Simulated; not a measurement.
Input (PBE/def2-TZVP):

Input:
```yaml
crystal:
  periodic: [false, false, false]
  atoms:
    - {symbol: N, position_ang: [-0.00000000, -0.00000000, -0.12998002]}
    - {symbol: H, position_ang: [0.00000000, 0.00000000, 0.90986017]}
basis:
  gaussian:
    orbitals: def2-TZVP
hamiltonian:
  xc: {name: PBE}
relax: {f_tol: 0.003, max_steps: 100}
```

End of the output:

```
the calculation of the forces begins
reference -1498.93941648 eV, -55.0850075382 hartree; 4, 4 occupied and 33, 33 virtual orbitals, 199 factors
relax step   2: F+E_penalty+E_count = -1498.93939981 eV  Δ(F+E_penalty+E_count) = -2.147e-3 eV  max|allowed force component| = 1.357e-1 eV/Å  Δτ_max = 0.0039 Å  (27 SCF iters, accepted)
these checks for a lower state are left out or cut short: starts, cluster_reference, orbital_swaps, neighbouring_geometries, increment
integrals: 0.00 GiB planned
199 factors; their error is unknown
mean field: 0.05 GiB planned
mean field -1498.93965805 eV, -55.0850164154 hartree, gradient 1.4e-5 eV, S^2 0.000000; 0 other end points of the search recorded, 0 dependent functions left out
the calculation of the forces begins
reference -1498.93967474 eV, -55.0850170287 hartree; 4, 4 occupied and 33, 33 virtual orbitals, 199 factors
relax step   3: F+E_penalty+E_count = -1498.93965805 eV  Δ(F+E_penalty+E_count) = -2.582e-4 eV  max|allowed force component| = 3.300e-3 eV/Å  Δτ_max = 0.0019 Å  (27 SCF iters, accepted)
these checks for a lower state are left out or cut short: starts, cluster_reference, orbital_swaps, neighbouring_geometries, increment
integrals: 0.00 GiB planned
199 factors; their error is unknown
mean field: 0.05 GiB planned
mean field -1498.93965820 eV, -55.0850164211 hartree, gradient 1.4e-5 eV, S^2 0.000000; 0 other end points of the search recorded, 0 dependent functions left out
the calculation of the forces begins
reference -1498.93967489 eV, -55.0850170344 hartree; 4, 4 occupied and 33, 33 virtual orbitals, 199 factors
relax step   4: F+E_penalty+E_count = -1498.93965820 eV  Δ(F+E_penalty+E_count) = -1.554e-7 eV  max|allowed force component| = 2.129e-5 eV/Å  Δτ_max = 0.0000 Å  (27 SCF iters, accepted)
integrals: 0.00 GiB planned
199 factors; their error is unknown
mean field: 0.05 GiB planned
mean field evaluation 64: about -1498.8132 eV, gradient 9.0e0 eV
mean field -1498.93965820 eV, -55.0850164211 hartree, gradient 1.4e-5 eV, S^2 0.000000; 3 other end points of the search recorded, 0 dependent functions left out
the calculation of the forces begins
reference -1498.93967489 eV, -55.0850170344 hartree; 4, 4 occupied and 33, 33 virtual orbitals, 199 factors
Total energy: -1498.93967489 eV, -55.0850170344 hartree
Atom 0 at    -0.000000    -0.000000    -0.135764 Å, force    -0.000000    -0.000000    -0.000021 eV/Å
Atom 1 at     0.000000     0.000000     0.915644 Å, force     0.000000     0.000000     0.000021 eV/Å
Dipole moment:     0.000000    -0.000000     0.329169 e Å
```

This is an excited singlet: at this geometry the triplet lies 1.85 eV lower at CCSD(T)/CBS(aug-cc-pVTZ,aug-cc-pVQZ).
